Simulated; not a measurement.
**SiPH (singlet): trial inputs and their diagnosis at a displaced geometry (v2)**

2 inputs are run for SiPH (singlet) as typed; the log has to tell whether the result can be used and what must change.

Computed with an electronic-structure code, Gaussian basis. Level: the settings change from run to run.

9 further runs of the same task are left out: 5 that didn't finish, 4 set aside as unsound or not needed.

## (1) The geometry

The geometry is a PBE0/def2-TZVP stationary point (not a proven minimum) with its atoms shifted at random (size 0.100 Å).

3 atoms, charge 0, spin multiplicity 1.

Atoms are counted from 1 here; the program's logs count them from 0.

Bond lengths: Si1–P2 2.040 Å, P2–H3 1.462 Å. Angles: Si1–P2–H3 60.4°.

## (2) Attempt 1

The input, in.yaml:

```yaml
crystal:
  periodic: [false, false, false]
  atoms:
    - {symbol: Si, position_ang: [0.086499, -0.013718, 1.070632]}
    - {symbol: P, position_ang: [-0.078376, -0.028149, -0.962565]}
    - {symbol: H, position_ang: [-0.001755, 1.247276, -0.252974]}
basis:
  gaussian: {orbitals: "6-31++G**"}
magnetization: {spin_polarized: true, initial_magnetization: 1}
correlation: {method: ccsd_t, electrons: outside_noble_gas}
output: {forces: true}
```

Run with:

```console
$ dft run in.yaml --threads 1 --pin off --events-out ev --progress --plain --max-ram 2393MiB
```

Log:

```text
Error: a molecule whose nuclei and cores have a total charge of 30 cannot have a net charge of 0 together with 1 unpaired electrons
```

Run time: 0.03 s. Hardware: 1 thread of Intel Xeon at 2.50GHz, shared host.

**Diagnosis.** The run was refused. The number of unpaired electrons doesn't fit the electron count. To mend it, make charge and initial_magnetization agree.

## (3) Attempt 2

The input, in.yaml:

```yaml
crystal:
  periodic: [false, false, false]
  atoms:
    - {symbol: Si, position_ang: [0.086499, -0.013718, 1.070632]}
    - {symbol: P, position_ang: [-0.078376, -0.028149, -0.962565]}
    - {symbol: H, position_ang: [-0.001755, 1.247276, -0.252974]}
basis:
  gaussian: {orbitals: STO-3G}
magnetization: {spin_polarized: false}
correlation: {method: ccsdtq, electrons: outside_noble_gas}
scf: {max_iter: 3}
output: {forces: true}
```

The command is unchanged.

Log:

```text
Error: invalid value for `basis.gaussian`: such a run doesn't read scf.max_iter; remove what it names
```

Wall time 0.04 s (1 thread of Intel Xeon at 2.50GHz, shared host).

Diagnosis: The run was refused. The input holds a key that the program doesn't read here. To mend it, remove it or spell it as the reference does.

## (4) How the runs ended

| attempt | level | ended | cause | time |
| --- | --- | --- | --- | --- |
| 1 | CCSD(T) on UHF/6-31++G** | refused | the number of unpaired electrons doesn't fit the electron count | 0.03 s |
| 2 | CCSDTQ on RHF/STO-3G | refused | the input holds a key that the program doesn't read here | 0.04 s |

2 refused.
